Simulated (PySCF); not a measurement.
Gas-phase reaction: Al(CH3)2OH = AlH + C2H5OH

Method: PySCF energies plus ideal-gas RRHO corrections (1 bar). S°(298 K) at PBE0/def2-TZVP differs from the NASA 1993 table for C2H5OH (-11 J/mol/K); whether the harmonic model or the table's entry is off was not settled. † marks an energy on the PBE0/def2-TZVP geometry and frequencies; other levels use their own. CCSD(T) freezes the core. 6-31G* has spherical d functions here. All species are closed-shell singlets. No R ln 2 is added for the mirror-image form of C2H5OH. Methyl groups turn as free rotors in Al(CH3)2OH. Al(CH3)2OH: computed as isolated molecules; such fragments, hydroxides, amides, oligomers or adducts are transient or little studied in the gas. CCSD(T) isn't extrapolated to the basis-set limit. The harmonic model lacks anharmonicity and excited electronic states, which grow with temperature; levels with a mode under 35 cm⁻¹ are left out. Internal rotation in C2H5OH is treated as a harmonic vibration of one conformer, which makes the entropy rough.

ΔH° and ΔS° at 298 K: BLYP/def2-TZVP† 364 kJ, 112 J/K; CCSD(T)/def2-SVP† 347 kJ, 112 J/K; HF/6-31G* 326 kJ, 113 J/K.

Problem. With the heat capacities included, give log10 K (1 bar) at 800, 1000, 1400, 1800, 2500 K from BLYP/def2-TZVP†, CCSD(T)/def2-SVP†, HF/6-31G*.

Solution. 
```csv
T (K),BLYP/def2-TZVP†,CCSD(T)/def2-SVP†,HF/6-31G*
800,-18.1,-17.0,-15.6
1000,-13.5,-12.6,-11.4
1400,-8.1,-7.5,-6.7
1800,-5.2,-4.7,-4.0
2500,-2.3,-2.0,-1.5
```
